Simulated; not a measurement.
Born–Oppenheimer molecular dynamics of BH₄NO (7 atoms, charge 0, multiplicity 1). It starts from a relaxed structure.

All numbers below come from RKS r2SCAN-D4/def2-SVP.

```
ensemble        : NVT, Nosé–Hoover chain
time step       : 0.5 fs
steps asked     : 150
set temperature : 400 K
thermostat      : time constant 100 fs, chain length 3 (defaults)
seed            : 729094
```

First frame:

```xyz
7
Properties=species:S:1:pos:R:3
B 0.097 -0.197 0.151
N -0.025 0.044 1.527
H -0.917 0.132 1.993
H 0.779 0.144 2.135
O 1.354 -0.301 -0.391
H 1.327 -0.466 -1.338
H -0.904 -0.308 -0.528
```

Q: What does the run give?

A: The run went to its last step.

```yaml
steps_done: 150
time_covered: 75 fs
mean_temperature_over_the_second_half: 210 K
spread_of_the_potential_energy_over_the_second_half: 4.4 meV per atom
mean_potential_energy_of_the_second_half_above_the_start: 21.0 meV per atom
```

The conserved energy stayed within 0.31 meV per atom of its start (net change 0.26 meV per atom), so the integration is sound. The mean temperature of the second half is 48 % below the set value. A run of 0.075 ps of so small a system gives no equilibrium averages.

Q: What happens to the structure?

A: The same pairs are bonded in the first frame and the last. Pairs count as bonded within 1.25 times the sum of covalent radii (0.12 Å more for H–H). This is one draw of velocities; another would differ in detail.

Q: How do temperature and energy run in time?

A: 
```csv
time (fs),T (K),potential energy less start (eV),conserved less start (meV/atom)
0,400,0.000,0.00
2.5,266,0.088,0.25
5,183,0.141,0.15
7.5,95,0.199,0.20
10,107,0.191,0.21
12.5,212,0.123,0.06
15,195,0.135,0.23
17.5,237,0.108,0.07
20,172,0.151,0.20
22.5,187,0.142,0.16
25,191,0.140,0.15
27.5,188,0.143,0.22
30,247,0.105,0.13
32.5,256,0.101,0.18
35,247,0.108,0.15
37.5,214,0.130,0.11
40,133,0.185,0.23
42.5,175,0.158,0.11
45,181,0.156,0.23
47.5,228,0.127,0.17
50,237,0.123,0.15
52.5,218,0.138,0.26
55,298,0.087,0.05
57.5,222,0.140,0.25
60,239,0.131,0.07
62.5,127,0.206,0.23
65,146,0.195,0.20
67.5,219,0.149,0.15
70,246,0.135,0.25
72.5,280,0.116,0.10
75,184,0.182,0.26
```

Time of the run: 5.2 min on 1 thread of Arm Neoverse V1, on a shared host, peak memory 0.11 GiB.
